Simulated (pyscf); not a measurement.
## Four-centre exchange: `[F][Ga]([F])[F]` + `[ClH]` -> `[FH]` + `[F][Ga]([F])[Cl]`

Gas phase, singlet surface, charge 0. Bonds broken: F1–Ga2, Cl5–H6. Bonds formed: F1–H6, Ga2–Cl5. Structures and frequencies: ωB97X-D3(BJ)/def2-SVP in PySCF. MP2 and CC: frozen core, UHF for open shells. ΔMP2 is the change of the MP2 total energy from the triple- to the quadruple-zeta basis.

Transition state (Å):

```xyz
6

F     -0.5216     0.1234     1.2472
Ga    -0.0805     0.7441    -0.4442
F      1.1459     1.9689    -0.4344
F     -1.4033     0.7377    -1.5647
Cl     0.9089    -1.4161    -0.3113
H      0.1835    -0.9555     0.8387
```

One imaginary mode, 478i cm⁻¹; descent along it reached the two sides named, in the forms told below.

| bond | change | reactant side (Å) | saddle | product side |
|---|---|---|---|---|
| F1–Ga2 | breaks | 1.761 | 1.855 | 2.131 |
| Cl5–H6 | breaks | 1.299 | 1.436 | 2.451 |
| F1–H6 | forms | 2.148 | 1.352 | 0.942 |
| Ga2–Cl5 | forms | 2.537 | 2.380 | 2.148 |

Electronic energies relative to the separated reactants (kcal/mol):

```
level                             barrier  reaction energy  reverse barrier
--------------------------------  -------  ---------------  ---------------
ωB97X-D3(BJ)/def2-TZVP               -9.5            -10.2              0.7
PBE/def2-TZVP                       -10.0             -8.1             -1.9
r²SCAN/def2-TZVP                    -11.4             -8.1             -3.3
B3LYP-D3(BJ)/def2-TZVP               -7.5             -8.3              0.8
PBE0-D3(BJ)/def2-TZVP                -9.9             -9.8             -0.1
M06-2X/def2-TZVP                     -9.8             -9.4             -0.4
ωB97M-D3(BJ)/def2-TZVP               -6.8             -8.3              1.5
HF/def2-TZVP                          4.8             -8.4             13.2
MP2/def2-QZVPP                       -7.5             -9.7              2.2
CCSD/def2-TZVPP                      -4.3             -8.5              4.1
CCSD(T)/def2-TZVPP                   -6.5             -8.5              2.0
CCSD(T)/def2-TZVPP + ΔMP2(QZVPP)     -6.5             -9.3              2.8
```

With CCSD(T)/def2-TZVPP + ΔMP2(QZVPP) energies and thermal terms (ideal gas, 1 atm, RRHO with modes under 100 cm⁻¹ raised to 100, one conformer, R ln 2 for rigid chiral ones), in kcal/mol:

```tsv
T (K)	ΔH‡	ΔG‡	ΔH	ΔG
298	-7.2	2.4	-8.1	-8.6
600	-7.3	12.1	-8.0	-9.1
900	-6.9	21.8	-7.9	-9.7
1200	-6.5	31.3	-8.0	-10.3
```

On the reactant side the descent ends in an adduct with a Cl–Ga contact, 13.8 kcal/mol under the separated species and 4.3 kcal/mol under the saddle at ωB97X-D3(BJ)/def2-TZVP. On the product side the descent ends in an adduct with a F–Ga contact, 12.5 kcal/mol under the separated species and 13.2 kcal/mol under the saddle at ωB97X-D3(BJ)/def2-TZVP. At ωB97X-D3(BJ), PBE, r²SCAN, B3LYP-D3(BJ), PBE0-D3(BJ), M06-2X, ωB97M-D3(BJ), MP2, CCSD, CCSD(T), CCSD(T) the saddle lies under the separated reactants, which points to a path from their complex (located at ωB97X-D3(BJ) alone). At PBE, r²SCAN, M06-2X and, by a mere 0.1 kcal/mol, PBE0-D3(BJ) the saddle lies under the separated products, which points to a path from their complex (located at ωB97X-D3(BJ) alone). What is counted as formed (Cl–Ga) is already present as a longer contact in the reactant adduct; forming that adduct is a step of its own. What is counted as broken (F–Ga) persists as a longer contact in the product adduct; parting that adduct is a step of its own. This is the saddle that the search found; another between the same sides may lie lower. The CCSD(T) − MP2 part came from the unnamed code, without density fitting, on the same reference. The frozen core leaves the outer d or s,p core shells of the metals and heavy elements correlated in the MP2 and CC values, and def2-TZVPP describes them poorly, which can shift differences by a few kcal/mol. Elements up to Kr have no core potential and no relativistic terms here.
